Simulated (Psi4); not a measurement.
# SiO2 (silicon dioxide molecule) at SCAN/def2-SVP (sweep point 4)

Aim: the vertical singlet–triplet gap of SiO2 (silicon dioxide molecule) at SCAN/def2-SVP (sweep point 4), from 2 runs. 

The results are computed with Psi4 1.11.

## 1. The molecule

SiO2: 3 atoms, total charge 0, spin state singlet. SMILES: `O=[Si]=O`. Geometry: relaxed at PBE0-D4/def2-TZVP.

Bond lengths: O1–Si2 1.506 Å, Si2–O3 1.506 Å. Angles: O1–Si2–O3 180.0°.

## 2. A single-point energy at SCAN/def2-SVP (sweep point 4)

The input, job.dat:

```
memory 1.6 GB

molecule mol {
  0 1
  O      0.697730     1.229600     0.518760
  Si    -0.000010     0.000000     0.000000
  O     -0.697730    -1.229610    -0.518760
  units angstrom
  symmetry c1
}

set {
  basis def2-SVP
  puream true
  scf_type pk
  dft_radial_points 99
  dft_spherical_points 590
}

E, wfn = energy("scan", return_wfn=True)
```

Run with:

```console
$ psi4 -n 1 job.dat job.out
```

job.out:

```text
[...]
  Running in c1 symmetry.
[...]
  Nuclear repulsion =   89.956438948079580
[...]
  Multiplicity = 1
[...]
  Nalpha       = 15
  Nbeta        = 15
[...]
    Number of basis functions: 46
[...]
   @RKS iter   1:  -439.21390519581701   -4.21846e-02   2.31529e-02 DIIS/ADIIS
[...]
   @RKS iter   9:  -439.68306483443183   -1.00968e-07   4.93981e-07 DIIS
[...]
    Orbital Energies [Eh]
    ---------------------
    Doubly Occupied:
       1A    -65.913589     2A    -18.975545     3A    -18.975398
       4A     -5.288586     5A     -3.635325     6A     -3.635325
       7A     -3.628948     8A     -0.945347     9A     -0.920844
      10A     -0.424593    11A     -0.359055    12A     -0.351371
      13A     -0.351371    14A     -0.309559    15A     -0.309559
[...]
  @RKS Final Energy:  -439.68306483443183
   => Energetics <=
    Nuclear Repulsion Energy =             89.9564389480795796
    One-Electron Energy =                -786.8605176460238226
    Two-Electron Energy =                 295.3009852724534312
    DFT Exchange-Correlation Energy =     -38.0799714089410415
    Empirical Dispersion Energy =           0.0000000000000000
    VV10 Nonlocal Energy =                  0.0000000000000000
    Total Energy =                       -439.6830648344318320
[...]
 Multipole Moments:
 ------------------------------------------------------------------------------------
     Multipole            Electronic (a.u.)      Nuclear  (a.u.)        Total (a.u.)
 ------------------------------------------------------------------------------------
 L = 1.  Multiply by 2.5417464519 to convert [e a0] to [Debye]
 Dipole X            :         -0.0000220           -0.0000001           -0.0000220
 Dipole Y            :         -0.0000004           -0.0000000           -0.0000004
 Dipole Z            :         -0.0000011           -0.0000000           -0.0000011
 Magnitude           :                                                    0.0000221
[...]
```

Run time: 6.3 s. Hardware: 1 thread of Intel Xeon 6975P-C (Granite Rapids), shared host; peak memory 0.67 GiB.

## 3. The triplet

The input, o2si.in:

```
memory 1600 MB

molecule mol {
  0 3
  O      0.697730     1.229600     0.518760
  Si    -0.000010     0.000000     0.000000
  O     -0.697730    -1.229610    -0.518760
  symmetry c1
}

set {
  basis def2-SVP
  reference uks
  puream true
  scf_type pk
  dft_radial_points 99
  dft_spherical_points 590
  maxiter 100
}

e, wfn = energy("scan", return_wfn=True)
```

Run with:

```console
$ psi4 -i o2si.in -o o2si.out -n 1
```

o2si.out:

```text
[...]
  Running in c1 symmetry.
[...]
  Nuclear repulsion =   89.956438948079580
[...]
  Multiplicity = 3
[...]
  Nalpha       = 16
  Nbeta        = 14
[...]
    Number of basis functions: 46
[...]
   @UKS iter   1:  -439.30733173063220   -1.35611e-01   1.63667e-02 DIIS/ADIIS
[...]
   @UKS iter  10:  -439.54655313403140   -4.27207e-09   4.43743e-07 DIIS
[...]
   @S^2 Observed:                2.015040667E+00
[...]
    Orbital Energies [Eh]
    ---------------------
    Alpha Occupied:
       1A    -65.908932     2A    -19.025665     3A    -19.025508
       4A     -5.280947     5A     -3.626723     6A     -3.626208
       7A     -3.624325     8A     -0.998778     9A     -0.977415
      10A     -0.466100    11A     -0.421429    12A     -0.405445
      13A     -0.392382    14A     -0.385893    15A     -0.348475
      16A     -0.186967
    Alpha Virtual:
      17A     -0.089682    18A     -0.075765    19A      0.174519
      20A      0.199407    21A      0.366556    22A      0.370588
      23A      0.376187    24A      0.376235    25A      0.538498
[...]
  @UKS Final Energy:  -439.54655313403140
   => Energetics <=
    Nuclear Repulsion Energy =             89.9564389480795796
    One-Electron Energy =                -786.1669762206640826
    Two-Electron Energy =                 294.7090406500730069
    DFT Exchange-Correlation Energy =     -38.0450565115199453
    Empirical Dispersion Energy =           0.0000000000000000
    VV10 Nonlocal Energy =                  0.0000000000000000
    Total Energy =                       -439.5465531340313987
[...]
 Multipole Moments:
 ------------------------------------------------------------------------------------
     Multipole            Electronic (a.u.)      Nuclear  (a.u.)        Total (a.u.)
 ------------------------------------------------------------------------------------
 L = 1.  Multiply by 2.5417464519 to convert [e a0] to [Debye]
 Dipole X            :          0.0000139           -0.0000001            0.0000138
 Dipole Y            :         -0.0000002           -0.0000000           -0.0000002
 Dipole Z            :          0.0000176           -0.0000000            0.0000176
 Magnitude           :                                                    0.0000223
[...]
```

It took 8.7 s on 1 thread of Intel Xeon 6975P-C (Granite Rapids), shared host; peak memory 0.67 GiB.

## 4. Outcome

Level: SCAN/def2-SVP (sweep point 4).

| quantity | value |
| --- | --- |
| singlet: total energy | -439.68306 Eh |
| singlet: dipole moment | 0.00 D |
| singlet: HOMO energy | -8.42 eV |
| singlet: LUMO energy | -3.88 eV |
| singlet: HOMO–LUMO gap | 4.54 eV |
| triplet: total energy | -439.54655 Eh |
| triplet: dipole moment | 0.00 D |
| triplet: HOMO energy (highest over α and β) | -5.09 eV |
| triplet: ⟨S²⟩ | 2.015 |
| vertical energy of the triplet above the singlet | 3.715 eV |

At this shape the triplet lies 3.71 eV (86 kcal/mol) above the singlet.
